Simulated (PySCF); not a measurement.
# NO+ (nitrosonium): PBE0/aug-cc-pVTZ

Aim: the vertical singlet–triplet gap of NO+ (nitrosonium) at PBE0/aug-cc-pVTZ, from 2 runs. The job is set up through a Python script.

The calculation is run with PySCF 2.14.0.

2 further runs of the same task are left out: 2 set aside as unsound or not needed. Runs told in other sessions of the task aren't counted.

### Step 1. The structure to begin with

The species is NO+ (2 atoms), meant as a singlet with charge +1. SMILES: `N#[O+]`. The bond length is the measured one.

Bond lengths: N1–O2 1.063 Å.

### Step 2. The energy at PBE0/aug-cc-pVTZ

job.py

```python
from pyscf import gto, dft

system = gto.M(
    atom='N 0.000000 0.000000 0.000000; O 0.000000 0.000000 1.063220',
    charge=1,
    verbose=3,
    basis='aug-cc-pvtz',
    max_memory=1860,
)

ks = dft.RKS(system, xc='pbe0')
ks.conv_tol = 1e-10
ks.grids.level = 5
ks.kernel()
if not ks.converged:
    ks = ks.newton().run(ks.mo_coeff, ks.mo_occ)

energy = ks.e_tot
print('Final energy', energy)
```

Launch:

```bash
$ OMP_NUM_THREADS=1 python job.py
```

The program printed:

```text
converged SCF energy = -129.450903689436
Final energy -129.4509036894359
```

It took 4.5 s on 1 thread of Arm Neoverse V2, shared host; peak memory 0.42 GiB.

### Step 3. The triplet

input.xyz

```xyz
2
NO
N      0.000000     0.000000     0.000000
O      0.000000     0.000000     1.063220
```

run.py

```python
from pyscf import gto, dft

system = gto.M(
    atom='input.xyz',
    spin=2,
    charge=1,
    max_memory=1860,
    basis='aug-cc-pvtz',
    verbose=3,
)

mf = dft.UKS(system)
mf.xc = 'pbe0'
mf.grids.level = 5
mf.conv_tol = 1e-10
mf.kernel()
if not mf.converged:
    mf = mf.newton().run(mf.mo_coeff, mf.mo_occ)

e_tot = mf.e_tot
print('E = %.10f Eh' % e_tot)
```

Launch:

```bash
$ OMP_NUM_THREADS=1 python run.py
```

The program printed:

```text
WARN: HOMO -0.0989082260547995 >= LUMO -0.469094233928992

WARN: HOMO -0.70859369716824 >= LUMO -0.886090126214565

WARN: HOMO -0.700463155101605 >= LUMO -0.819887925153179

WARN: HOMO -0.642992701421331 >= LUMO -0.756226663252097

WARN: HOMO -0.640440905419069 >= LUMO -0.74023543782371

WARN: HOMO -0.641911456957466 >= LUMO -0.738019226176238

WARN: HOMO -0.642021888806561 >= LUMO -0.736566993683482

WARN: HOMO -0.641812640442797 >= LUMO -0.736256955735847

WARN: HOMO -0.641783930930664 >= LUMO -0.736160738049108

WARN: HOMO -0.641801139811911 >= LUMO -0.736163195420758

WARN: HOMO -0.641799743487525 >= LUMO -0.736165646055849

WARN: HOMO -0.641799606243943 >= LUMO -0.736164915864126

WARN: HOMO -0.641799859251385 >= LUMO -0.736165090709257

converged SCF energy = -129.174502408184  <S^2> = 2.0149621  2S+1 = 3.0099582
E = -129.1745024082 Eh
```

It took 9.6 s on 1 thread of Arm Neoverse V2, shared host; peak memory 0.43 GiB.

### Step 4. Results

At PBE0/aug-cc-pVTZ:

| quantity | value |
| --- | --- |
| singlet: total energy | -129.45090 Eh |
| singlet: HOMO energy | -25.31 eV |
| singlet: LUMO energy | -13.03 eV |
| singlet: HOMO–LUMO gap | 12.28 eV |
| triplet: total energy | -129.17450 Eh |
| triplet: HOMO energy (highest over α and β) | -17.46 eV |
| triplet: ⟨S²⟩ | 2.015 |
| vertical energy of the triplet above the singlet | 7.521 eV |

At this shape the triplet lies 7.52 eV (173 kcal/mol) above the singlet.
